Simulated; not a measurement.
C2H3NO (`C1=NCO1`). The species carries charge 0 and has multiplicity 1.

Cartesian coordinates in Å:
```
C 0.711 0.575 0.489
N 0.943 -0.299 -0.414
C -0.506 -0.468 -0.407
O -0.636 0.557 0.634
H 1.354 1.231 1.067
H -0.855 -1.436 -0.046
H -1.010 -0.158 -1.323
```

Task: List the harmonic frequencies (cm⁻¹, unscaled) at PBE0-D4/def2-TZVP. (An estimate is asked.)

Result: Computed: 481, 883, 955, 1001, 1013, 1074, 1112, 1136, 1251, 1348, 1487, 1664, 3096, 3169, 3212.

Task: Is this a minimum?

Result: Yes, all 15 modes are real.

Task: Give the ideal-gas thermochemistry at 298.15 K and 1 bar (rigid rotor, harmonic oscillator; point group Cs, symmetry number 1).

Result: Zero-point energy 136.9 kJ/mol; H(298) − E = 148.1 kJ/mol; entropy 259.8 J/(mol·K), of which translation 159.3, rotation 94.6, vibration 5.9; G(298) − E = 70.7 kJ/mol.

Task: Rotational constants (cm⁻¹)?

Result: 0.5468, 0.4938, 0.2734.

Wall-clock times of runs on this molecule (7 atoms): PBE0-D4/def2-TZVP relaxation, 15 s; PBE0-D4/def2-TZVP vibrational analysis, 62 s. They ran on 2 threads of Arm Neoverse V1. The hosts were shared with other jobs. The program was a development build.
